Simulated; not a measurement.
The input, for the program:

```yaml
crystal:
  periodic: [false, false, false]
  atoms:
    - {symbol: C, position_ang: [0.000000, 0.000000, 0.000000]}
    - {symbol: Li, position_ang: [0.000000, 0.000000, 6.100000]}
basis:
  gaussian: {orbitals: def2-SVP}
total_charge: 1
magnetization: {spin_polarized: false, initial_magnetization: 2}
correlation: {active_space: {window: {electrons: 4, orbitals: 4}, states: [{multiplicity: 3, irrep: E1u, weights: [1]}]}}
accuracy: high
```

```sh
$ dft run in.yaml --threads 1 --pin off --events-out ev --progress --plain --max-ram 2393MiB
```

Problem. One thing in this input was set wrong on purpose, beside settings that are merely unusual. What is the gravest fault, and what does the program do?

Solution. Irrep not in the group. How the run ends: stopped by an error.
```
445 factors; integrals over basis functions are off by at most 3.2e-9 eV
mean field evaluation 1: about -1220.8012 eV, gradient 8.2e0 eV
mean field evaluation 2: about -1220.8032 eV, gradient 8.2e0 eV
mean field evaluation 4: about -1220.9639 eV, gradient 5.2e0 eV
mean field evaluation 8: about -1221.1023 eV, gradient 8.6e-1 eV
mean field evaluation 16: about -1221.1068 eV, gradient 2.1e-8 eV
mean field evaluation 32: about -1221.0654 eV, gradient 1.7e-6 eV
mean field evaluation 64: about -1221.0651 eV, gradient 3.5e-1 eV
mean field -1221.10681728 eV, -44.8748478392 hartree, gradient 2.1e-8 eV, S^2 2.000000; 8 other end points of the search recorded, 0 dependent functions left out
reference -1221.10681728 eV, -44.8748478392 hartree; 5, 3 occupied and 18, 20 virtual orbitals, 445 factors
Error: the irrep E1u is not accepted for these orbitals, which take A1, B1, B2, A2, or 1 to 4
```

Cost: a run of the calculation behind this (2 atoms in its input) lasted 0.21 s of wall time on one thread of Arm Neoverse V1. The host was shared, so the time is rough. The program was a development build.
